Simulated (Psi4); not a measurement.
# BNH4 (SMILES BN): a first try and a second

Aim: the energy of BNH4 at MP2-F12/aug-cc-pVDZ (density fitting, density fitting for correlation).

The results are computed with Psi4 1.11.

## 1. Starting point

BNH4 has 6 atoms, charge 0, and is taken as a singlet. As SMILES, `BN`. The shape is that of a PBE0-D4/def2-TZVP optimisation. This is one conformer, not always the lowest.

Bond lengths: B1–N2 1.385 Å, B1–H3 1.197 Å, B1–H4 1.197 Å, N2–H5 1.006 Å, N2–H6 1.006 Å. Angles: B1–N2–H5 123.2°, B1–N2–H6 123.2°, N2–B1–H3 119.0°, N2–B1–H4 119.0°, H5–N2–H6 113.5°, H3–B1–H4 122.0°.

## 2. Try one

Input file bh4n.xyz:

```xyz
6
BH4N
B     -0.128200    -0.679600    -0.025600
N      0.146100     0.677400     0.010800
H      0.225800    -1.368000     0.887500
H     -0.712000    -1.128700    -0.969200
H     -0.121600     1.313700    -0.720800
H      0.632000     1.121400     0.771300
```

Input file bh4n.py:

```python
import psi4

psi4.set_memory(1600000000)
psi4.set_num_threads(1)
psi4.set_output_file('psi4.out', False)

with open('bh4n.xyz') as f:
    atoms = ''.join(f.readlines()[2:])
molecule = psi4.geometry('1 1\n' + atoms + 'symmetry c1')

psi4.set_options(dict(basis='aug-cc-pVDZ', scf_type='df', freeze_core=True))

e, wfn = psi4.energy("mp2-f12", return_wfn=True)
print(f'total energy {e:.8f} hartree = {e * 27.211386:.5f} eV')
for k, v in sorted(psi4.core.scalar_variables().items()):
    print(f'{k:45s} {v:18.10f}')
```

The run is started by

```console
python bh4n.py
```

psi4.out:

```text
-----------------------------------------------------------------------
                               Psi4 1.11 release

    h
    h
    h

    -----------------------------------------------------------------------

    Memory:     1.5 GiB
    Threads:    1
                ecpint, einsums, f̶o̶r̶t̶e̶, gauxc, gcp, g̶d̶m̶a̶, geometric, g̶p̶u̶_̶d̶f̶c̶c̶,
                i̶n̶t̶e̶g̶r̶a̶t̶o̶r̶x̶x̶, i̶p̶i̶, libefp, m̶d̶i̶, m̶p̶2̶d̶, m̶r̶c̶c̶, ooo,
                o̶p̶e̶n̶f̶e̶r̶m̶i̶o̶n̶p̶s̶i̶4̶, pcmsolver, p̶s̶i̶4̶f̶o̶c̶k̶c̶i̶, p̶s̶i̶x̶a̶s̶,
                p̶y̶e̶i̶n̶s̶u̶m̶s̶, r̶e̶s̶p̶, s̶i̶m̶i̶n̶t̶, s̶n̶s̶m̶p̶2̶,
                v̶2̶r̶d̶m̶_̶c̶a̶s̶s̶c̶f̶
```

On the terminal:

```text
Traceback (most recent call last):
  File "bh4n.py", line 9, in <module>
    molecule = psi4.geometry('1 1\n' + atoms + 'symmetry c1')
qcelemental.exceptions.ValidationError: Inconsistent or unspecified chg/mult: sys chg: None, frag chg: [1.0], sys mult: None, frag mult: [1]
```

Run time: 0.7 s. Hardware: 1 thread of Intel Xeon 6975P-C (Granite Rapids), shared host; peak memory 0.13 GiB.

## 3. Diagnosis

The input was rejected.

The telling line is `qcelemental.exceptions.ValidationError: Inconsistent or unspecified chg/mult: sys chg: None, frag chg: [1.0], sys mult: None, frag mult: [1]`. Cause: charge and multiplicity as typed don't fit the electron count or the species meant. To mend it: charge 0 in place of 1. That is the species meant; for the charge typed, the multiplicity would have to change.

## 4. The mended input

bh4n.xyz is that of step 2.

Input file job.py:

```python
import psi4

psi4.set_memory(1600000000)
psi4.set_num_threads(1)
psi4.set_output_file('bh4n.out', False)

with open('bh4n.xyz') as f:
    atoms = ''.join(f.readlines()[2:])
mol = psi4.geometry('0 1\n' + atoms + 'symmetry c1')

psi4.set_options({
    'basis': 'aug-cc-pVDZ',
    'scf_type': 'df',
    'freeze_core': True,
})

energy_value, wavefunction = psi4.energy('mp2-f12', return_wfn=True)
print('E =', round(energy_value, 9))
for k, v in sorted(psi4.core.scalar_variables().items()):
    print(f'{k:45s} {v:18.10f}')
```

The run is started by

```console
python job.py
```

bh4n.out:

```text
[...]
  Running in c1 symmetry.
[...]
  Nuclear repulsion =   32.316093047941223
[...]
  Multiplicity = 1
[...]
  Nalpha       = 8
  Nbeta        = 8
[...]
    Number of basis functions: 82
[...]
   @DF-RHF iter   1:   -81.41222169780357   -7.51983e-01   5.34438e-03 DIIS/ADIIS
[...]
   @DF-RHF iter  10:   -81.50633028469197   -5.82645e-12   3.38108e-09 DIIS
[...]
    Orbital Energies [Eh]
    ---------------------
    Doubly Occupied:
       1A    -15.565366     2A     -7.591494     3A     -1.165061
       4A     -0.719978     5A     -0.685995     6A     -0.553890
       7A     -0.461960     8A     -0.439367
[...]
  @DF-RHF Final Energy:   -81.50633028469197
   => Energetics <=
    Nuclear Repulsion Energy =             32.3160930479412229
    One-Electron Energy =                -173.2786215033150086
    Two-Electron Energy =                  59.4561981706818088
    Total Energy =                        -81.5063302846919839
[...]
 Multipole Moments:
 ------------------------------------------------------------------------------------
     Multipole            Electronic (a.u.)      Nuclear  (a.u.)        Total (a.u.)
 ------------------------------------------------------------------------------------
 L = 1.  Multiply by 2.5417464519 to convert [e a0] to [Debye]
 Dipole X            :          0.0500210            0.0811556            0.1311766
 Dipole Y            :          0.2478959            0.4016450            0.6495409
 Dipole Z            :          0.0066761            0.0107185            0.0173946
 Magnitude           :                                                    0.6628825
[...]
```

Standard output:

```text
E = -81.880511124
CURRENT CORRELATION ENERGY                         -0.3608869886
CURRENT ENERGY                                    -81.8805111244
CURRENT REFERENCE ENERGY                          -81.5196241358
CUSTOM SCS-MP2 CORRELATION ENERGY                  -0.2794094330
CUSTOM SCS-MP2 TOTAL ENERGY                       -81.7857397177
DD SOLVATION ENERGY                                 0.0000000000
F12 CABS CORRECTION ENERGY                         -0.0132938511
HF KINETIC ENERGY                                  81.4314094588
HF POTENTIAL ENERGY                              -162.9377397435
HF TOTAL ENERGY                                   -81.5063302847
HF VIRIAL RATIO                                     2.0009200483
HF-CABS TOTAL ENERGY                              -81.5196241358
MP2 CORRELATION ENERGY                             -0.2765079974
MP2 DOUBLES ENERGY                                 -0.2765079974
MP2 OPPOSITE-SPIN CORRELATION ENERGY               -0.2160462699
MP2 SAME-SPIN CORRELATION ENERGY                   -0.0604617275
MP2 SINGLES ENERGY                                 -0.0000000000
MP2 TOTAL ENERGY                                  -81.7828382821
MP2-F12 CORRECTION ENERGY                          -0.0843789912
MP2-F12 CORRELATION ENERGY                         -0.3608869886
MP2-F12 DOUBLES ENERGY                             -0.3608869886
MP2-F12 OPPOSITE-SPIN CORRELATION ENERGY           -0.2841855859
MP2-F12 SAME-SPIN CORRELATION ENERGY               -0.0767014027
MP2-F12 SINGLES ENERGY                              0.0000000000
MP2-F12 TOTAL ENERGY                              -81.8805111244
NUCLEAR REPULSION ENERGY                           32.3160930479
ONE-ELECTRON ENERGY                              -173.2786215033
PCM POLARIZATION ENERGY                             0.0000000000
PE ENERGY                                           0.0000000000
SCF ITERATION ENERGY                              -81.5063302847
SCF ITERATIONS                                     10.0000000000
SCF TOTAL ENERGY                                  -81.5063302847
SCS-MP2 CORRELATION ENERGY                         -0.2794094330
SCS-MP2 TOTAL ENERGY                              -81.7857397177
TWO-ELECTRON ENERGY                                59.4561981707
```

It took 6.9 s on 1 thread of Intel Xeon 6975P-C (Granite Rapids), shared host; peak memory 0.98 GiB.

## 5. What came out

At MP2-F12/aug-cc-pVDZ (density fitting, density fitting for correlation):

```
                                   quantity         value
                               total energy  -81.88051 Eh
        HOMO energy (Hartree–Fock orbitals)     -11.96 eV
        LUMO energy (Hartree–Fock orbitals)       0.96 eV
      HOMO–LUMO gap (Hartree–Fock orbitals)      12.92 eV
correlation energy (2 core orbitals frozen)    -360.9 mEh
```
